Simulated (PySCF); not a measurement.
Gas-phase reaction: Al(CH3)2Cl + t-C2H2Cl2 → AlH2Cl + Cl2 + 2 C2H3 (vinyl)

Method: PySCF energies plus ideal-gas RRHO corrections (1 bar). † marks an energy on the PBE0/def2-TZVP geometry and frequencies. Open shells (unrestricted): C2H3 (vinyl) (multiplicity 2); the rest are closed-shell singlets. B3LYP is the form with VWN-RPA correlation. Methyl groups turn as free rotors in Al(CH3)2Cl. Al(CH3)2Cl, AlH2Cl: computed as isolated molecules; such fragments, hydroxides, amides, oligomers or adducts are transient or little studied in the gas. The harmonic model lacks anharmonicity and excited electronic states, which grow with temperature; levels with a mode under 35 cm⁻¹ are left out.

```
level               ΔE electronic, kJ  ΔH°(298 K), kJ  ΔS°(298 K), J/K  ΔG°(1000 K), kJ
------------------  -----------------  --------------  ---------------  ---------------
B3LYP/def2-TZVP†                  716             678              308              369
BLYP/def2-TZVP†                   689             651              308              343
PBE0/def2-QZVP†                   766             728              308              419
r2SCAN/def2-TZVP†                 751             713              308              404
ωB97M-V/def2-TZVP†                773             736              308              427
ωB97X-V/def2-TZVP†                778             740              308              432
```
ΔH° is lowest at BLYP/def2-TZVP† and highest at ωB97X-V/def2-TZVP†. No reference value is set beside these.
